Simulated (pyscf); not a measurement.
# Routes from `[F][Ga]` [singlet] + `[NH3]`

Candidate steps break at most two bonds and form at most two. Each was searched with GFN2-xTB (tblite) first. Structures and frequencies: ωB97X-D3(BJ)/def2-SVP in PySCF. Energies: ωB97M-D3(BJ)/def2-TZVP, kcal/mol, from the separated reactants, singlet surface; ΔG‡ with ideal gas, 1 atm, RRHO with modes under 100 cm⁻¹ raised to 100, one conformer, R ln 2 for chiral ones without a mode under 150 cm⁻¹.

| products | type | ΔE‡ | ΔE | ΔG‡ 298 K | ΔG‡ 900 K | ν‡ (cm⁻¹) |
|---|---|---|---|---|---|---|
| H₂N–GaH–F | insertion | 57.8 | -3.4 | 63.0 | 80.0 | 1435i |
| HN=Ga–F + H₂ | concerted two-bond exchange | 97.3 | +68.6 | 99.3 | 115.0 | 1171i |

Row 1: On the reactant side the descent ends in a bound adduct (not fully relaxed), 11.6 kcal/mol under the separated species and 67.0 kcal/mol under the saddle at ωB97X-D3(BJ)/def2-TZVP. Row 2: On the reactant side the descent ends in a bound adduct, 11.8 kcal/mol under the separated species and 108.1 kcal/mol under the saddle at ωB97X-D3(BJ)/def2-TZVP. 

Candidates for which no direct saddle was found, with how the search ended (this doesn't prove that none exists):
- H₂N–Ga + HF: saddle search did not converge

Plain bond fissions and candidates not yet searched are not listed, and one of them may be faster. Each barrier is that of the saddle found; lower ones may exist. A restricted solution here is unstable towards spin polarisation, so biradical character is likely and single-reference numbers are less safe. Elements up to Kr have no core potential and no relativistic terms here.
